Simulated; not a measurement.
Born–Oppenheimer molecular dynamics of ClH4NSi (7 atoms, charge 0, multiplicity 1). It goes on from the last frame of an earlier run, with new velocities.

Computed with RKS BHLYP-D4/def2-SVPD.

```
ensemble             : NVT, Nosé–Hoover chain
time step            : 0.5 fs
steps asked          : 100
set temperature      : 100 K
thermostat           : time constant 50 fs, chain length 3
temperature schedule : 25 steps to 100 K, then 75 steps to 10 K
seed                 : 204114
```

First frame:

```xyz
7
Properties=species:S:1:pos:R:3
Si -0.001 0.160 -0.059
H -0.177 0.358 1.446
Cl 1.972 -0.146 -0.316
H -0.420 1.389 -0.686
N -0.686 -1.244 -0.704
H -0.154 -2.084 -0.541
H -1.625 -1.556 -0.863
```

Task: What does the run give?

Result: The run went to its last step.

* steps done: 100
* time covered: 50 fs
* mean temperature over the second half: 160 K
* spread of the potential energy over the second half: 3.4 meV per atom
* mean potential energy of the second half above the start: -14.7 meV per atom

The conserved energy stayed within 0.075 meV per atom of its start (net change -0.033 meV per atom), so the integration is sound. The schedule's set-point averaged 40 K over the second half and the system 160 K, so it lags behind the ramp. A run of 0.05 ps of so small a system gives no equilibrium averages.

Task: What happens to the structure?

Result: The same pairs are bonded in the first frame and the last. Pairs count as bonded within 1.25 times the sum of covalent radii (0.12 Å more for H–H). Another seed would give other details.

Task: How do temperature and energy run in time?

Result: 
```csv
time (fs),T (K),potential energy less start (eV),conserved less start (meV/atom)
0,100,0.000,0.00
2.5,152,-0.034,-0.04
5,137,-0.024,0.01
7.5,190,-0.059,-0.03
10,198,-0.066,-0.01
12.5,208,-0.074,0.00
15,251,-0.105,-0.03
17.5,193,-0.072,-0.04
20,103,-0.016,0.04
22.5,187,-0.074,-0.05
25,190,-0.082,-0.02
27.5,157,-0.066,0.00
30,187,-0.092,-0.04
32.5,175,-0.093,-0.03
35,171,-0.099,-0.02
37.5,183,-0.117,-0.06
40,119,-0.086,-0.02
42.5,125,-0.096,-0.02
45,186,-0.147,-0.07
47.5,149,-0.136,-0.05
50,119,-0.127,-0.03
```

Time of the run: 2.9 min on 2 threads of Arm Neoverse V2 (shared host), peak memory 0.2 GiB.
